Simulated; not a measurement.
A structure drawn as `CC1(F)C=C1`, with this starting geometry:

```xyz
10

C    -0.133    1.126   -0.562
C    -0.373   -0.066    0.269
F    -1.548   -0.013    0.951
C     0.632   -0.875    0.886
C     0.074   -1.370   -0.145
H    -0.021    2.007    0.065
H    -0.871    1.250   -1.308
H     0.874    1.003   -1.094
H     1.413   -0.871    1.699
H    -0.047   -2.193   -0.760
```

Charge 0, multiplicity 1.

(1) Does it keep its bonds when the program relaxes it at PBE-D4/def2-SVP and then PBE0-D4/def2-TZVP?

(2) Give the relaxed structure. (Best estimate.)

Atoms count as bonded under 1.1 times the sum of their covalent radii (H–H under 0.85 Å, pairs among N, O and F under 1.55 Å), and a drawn bond as lost past 1.3 times.

Answers

(1) Yes, every drawn bond is still there and no new one forms.

(2) The calculation gave: 
Z-matrix (Å, degrees):
```
C
C 1 1.498
H 1 1.090 2 110.4
H 1 1.092 2 110.4 3 -120.3
H 1 1.092 2 110.4 3 120.3
F 2 1.398 1 108.4 3 180.0
C 2 1.462 1 126.8 3 33.7
C 2 1.462 1 126.8 3 -33.8
H 7 1.078 2 147.4 1 70.4
H 8 1.078 2 147.4 1 -70.4
```
All modes are real.

Wall times of runs on this molecule (10 atoms): PBE0-D4/def2-SVP single point, 1.5 s; PBE0-D4/def2-TZVP relaxation, 30 s; PBE0-D4/def2-TZVP vibrational analysis, 3.4 min. They ran on 2 threads of Arm Neoverse V1. The hosts were shared, so the times are rough. The program was a development build.
